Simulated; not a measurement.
Debugging a rigid scan of one bond length of C2H4O2, SMILES C1OCO1 (unnamed code's Python interface).

`c2h4o2_scan.py`:
```python
"""Stretching a bond of C2H4O2, the rest held rigid."""

from dataclasses import dataclass

import dft
import numpy as np


@dataclass
class Settings:
    basis_set: str = "cc-pVDZ"
    functional: str = "r2scan"


settings = Settings()

system = (
    dft.Crystal.molecule()
    .atom("C", (0.0191, 0.891, -0.3646))
    .atom("O", (-0.9563, 0.0991, 0.324))
    .atom("C", (-0.0187, -0.9468, 0.3557))
    .atom("O", (1.0114, -0.1037, -0.3354))
    .atom("H", (-0.3517, 1.1725, -1.4077))
    .atom("H", (0.2687, 1.8357, 0.1893))
    .atom("H", (-0.2574, -1.8301, -0.1936))
    .atom("H", (0.377, -1.175, 1.3765))
)

symbols = [site.symbol for site in system.cartesian_sites]
start = np.array([site.position_ang for site in system.cartesian_sites])
axis = (start[5] - start[0]) / np.linalg.norm(start[5] - start[0])
moving = [5]
lengths, energies = [0.988, 1.033, 1.078, 1.123, 1.168, 1.213, 1.258, 1.325], []
for length in lengths:
    xyz = start.copy()
    xyz[moving] += (length - np.linalg.norm(start[5] - start[0])) * axis
    point = dft.Crystal.molecule()
    for symbol, place in zip(symbols, xyz):
        point = point.atom(symbol, place.tolist())
    calculation = (
        point.calculation()
        .basis(gaussian=settings.basis_set)
        .functional(settings.functional)
    )
    report = calculation.run().report
    energies.append(report["total_energy"])
    print(f"r = {length:6.3f} A  E = {energies[-1]:.5f} eV  <S^2> = {abs(report['mean_field']['state']['spin_squared']):.3f}")

# quartic fit about the minimum
fit = np.polynomial.Polynomial.fit(lengths, np.array(energies) - min(energies), 4).convert()
roots = [r.real for r in fit.deriv().roots() if abs(r.imag) < 1e-9 and fit.deriv(2)(r.real) > 0]
r_e = min(roots, key=lambda r: abs(r - lengths[int(np.argmin(energies))]))
print(f"minimum of the fit at {r_e:.4f} A, force constant {fit.deriv(2)(r_e):.2f} eV/A^2")
```

Output of `python c2h4o2_scan.py`:
```text
Traceback (most recent call last):
  File "c2h4o2_scan.py", line 46, in <module>
    energies.append(report["total_energy"])
                    ~~~~~~^^^^^^^^^^^^^^^^
KeyError: 'total_energy'
```

Why does it end like this?

The fault: the report has no such key (the free energy stands under free_energy_ev). The change:

```diff
--- before
+++ after
@@ -45,3 +45,3 @@
     report = calculation.run().report
-    energies.append(report["total_energy"])
+    energies.append(report["free_energy_ev"])
     print(f"r = {length:6.3f} A  E = {energies[-1]:.5f} eV  <S^2> = {abs(report['mean_field']['state']['spin_squared']):.3f}")
```

The mended script runs so:

`python c2h4o2_scan.py` gives:
```text
r =  0.988 A  E = -6228.09628 eV  <S^2> = 0.000
r =  1.033 A  E = -6228.28408 eV  <S^2> = 0.000
r =  1.078 A  E = -6228.37415 eV  <S^2> = 0.000
r =  1.123 A  E = -6228.38905 eV  <S^2> = 0.000
r =  1.168 A  E = -6228.34663 eV  <S^2> = 0.000
r =  1.213 A  E = -6228.26101 eV  <S^2> = 0.000
r =  1.258 A  E = -6228.14332 eV  <S^2> = 0.000
r =  1.325 A  E = -6227.92708 eV  <S^2> = 0.000
minimum of the fit at 1.1104 A, force constant 30.64 eV/A^2
```

Notes:
- Total energies depend on the basis set; only differences at equal settings carry meaning.
- The rest of the molecule is held rigid at a force-field or estimated start geometry, and the basis set is modest; single-reference methods fail as a bond breaks.
- The orbitals are restricted, so S² is zero by construction.
- It ran for 18 s on 1 thread of Arm Neoverse V2, with other jobs on the host, peak memory 0.18 GiB.

(Lines on the test bed's own set-up are left out of the output.)
